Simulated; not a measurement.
in.yaml

```yaml
crystal:
  periodic: [false, false, false]
  atoms:
    - {symbol: Mo, position_ang: [0.000000, 0.000000, 0.000000]}
    - {symbol: H, position_ang: [0.000000, 0.000000, 1.871000]}
basis:
  gaussian: {orbitals: def2-mTZVP}
total_charge: 1
magnetization: {spin_polarized: false, initial_magnetization: 4}
correlation: {method: ccsdt_q, electrons: outside_noble_gas}
accuracy: high
scf: {lower_state_search: full}
output: {forces: true}
```

```sh
$ dft run in.yaml --threads 1 --pin off --events-out ev --progress --plain --max-ram 2393MiB
```

**Question.** Roughly how long does this take on 1 thread of Arm Neoverse V1, shared host, and how much host memory?

**Answer.** 43 s wall and 0.57 GiB.

```
753 factors; integrals over basis functions are off by at most 2.6e-9 eV
mean field evaluation 1: about -1844.3477 eV, gradient 1.3e1 eV
mean field evaluation 2: about -1844.3552 eV, gradient 1.3e1 eV
mean field evaluation 4: about -1844.8976 eV, gradient 1.3e0 eV
mean field evaluation 8: about -1844.9090 eV, gradient 1.4e-3 eV
mean field evaluation 16: about -1844.9090 eV, gradient 1.3e-3 eV
mean field evaluation 32: about -1844.9276 eV, gradient 4.2e-1 eV
mean field evaluation 64: about -1844.9090 eV, gradient 2.8e-4 eV
mean field evaluation 96: about -1845.9207 eV, gradient 3.5e-1 eV
mean field evaluation 128: about -1840.3407 eV, gradient 1.8e1 eV
mean field evaluation 160: about -1844.9090 eV, gradient 1.2e-4 eV
...
cycle  28  -1.58644457 eV  change    8.0e-9 eV  update   4.1e-8
cycle  29  -1.58644454 eV  change    2.6e-8 eV  update   3.1e-8
cycle  30  -1.58644454 eV  change    6.8e-9 eV  update   2.3e-8
cycle  31  -1.58644453 eV  change    1.2e-8 eV  update   1.5e-8
cycle  32  -1.58644453 eV  change   -2.6e-9 eV  update   7.7e-9
cycle  33  -1.58644453 eV  change   -1.9e-9 eV  update   3.8e-9
cycle  34  -1.58644453 eV  change   -2.7e-9 eV  update   2.1e-9
cycle  35  -1.58644453 eV  change   -1.1e-9 eV  update  9.4e-10
cycle  36  -1.58644453 eV  change  -8.3e-10 eV  update  5.3e-10
cycle  37  -1.58644453 eV  change  -3.1e-10 eV  update  2.7e-10
perturbative correction -0.00069477 eV, -0.0000255323 hartree
the calculation of the forces begins
Total energy: -1847.50898602 eV, -67.8947029497 hartree
Atom 0 at     0.000000     0.000000     0.000000 Å, force     0.000000    -0.000000     1.204604 eV/Å
Atom 1 at     0.000000     0.000000     1.871000 Å, force    -0.000000     0.000000    -1.204604 eV/Å
Dipole moment:     0.000000    -0.000000    -0.467762 e Å
```

Forces (eV/Å):
```
Mo   0.000  0.000  1.205
H    0.000  0.000 -1.205
```
